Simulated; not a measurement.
For β-phase Si (model structure), PBE-D3(BJ) (PAW) gives:

| Quantity | Result |
|---|---|
| lattice parameter a | 4.758 Å |
| c axis length | 2.609 Å |

### Question
What does r²SCAN (plane waves, PAW) give for the same quantities?

### Answer

- lattice constant a: 4.776 Å (increases by 0.4 %)
- lattice parameter c: 2.680 Å (rises by 2.7 %)

Changes are worked out from the printed values.

Unless a cell is named, each level is at its own relaxed cell (PBE-D3(BJ) 14.77, r²SCAN 15.28 Å³/atom).

The program's density-functional and Hartree–Fock values are scalar-relativistic unless marked +SOC, with PAW data made under PBE.

A model structure was made by putting elements into a prototype or built by hand; it is no filed structure, need not be a known phase, and can be a saddle point held by its symmetry.
